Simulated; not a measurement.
Program: an electronic-structure code.

Input:

```yaml
crystal:
  periodic: [false, false, false]
  atoms:
    - { symbol: Si, position_ang: [-0.000853, -0.000474, -0.001153] }
    - { symbol: H, position_ang: [-0.010351, -0.154755, 1.525952] }
    - { symbol: C, position_ang: [1.781805, 0.005633, -0.60816] }
    - { symbol: H, position_ang: [2.276236, -0.965826, -0.659859] }
    - { symbol: H, position_ang: [1.7254, 0.278117, -1.675737] }
    - { symbol: H, position_ang: [2.512666, 0.652774, -0.094849] }
    - { symbol: H, position_ang: [-0.721377, 1.311993, -0.37657] }
    - { symbol: H, position_ang: [-0.845154, -1.176608, -0.656886] }
basis:
  gaussian: { orbitals: def2-SVP }
hamiltonian:
  xc: pbe
md:
  timestep: 0.5
  n_steps: 25
  ensemble: nvt_langevin
  initial_velocities: maxwell_boltzmann
  seed: 781199
```

Run as:

```bash
$ dft run input.yaml --threads 1 --pin off --max-ram 2048MiB --backend cpu --events-out ev --progress --plain --runs-dir out
```

Question: What happens when this is run?

Answer: The input was rejected before any iteration.

```
Error: invalid value for `md.temperature`: is required — the nvt_* ensembles, npt_langevin and the maxwell_boltzmann velocity draw need a target temperature in K
```

Cost: the PBE/def2-SVP dynamics run behind this (8 atoms in its input) lasted 0.04 s of wall time on one thread of Arm Neoverse V2. The host was shared, so the time is rough. The program was a development build.
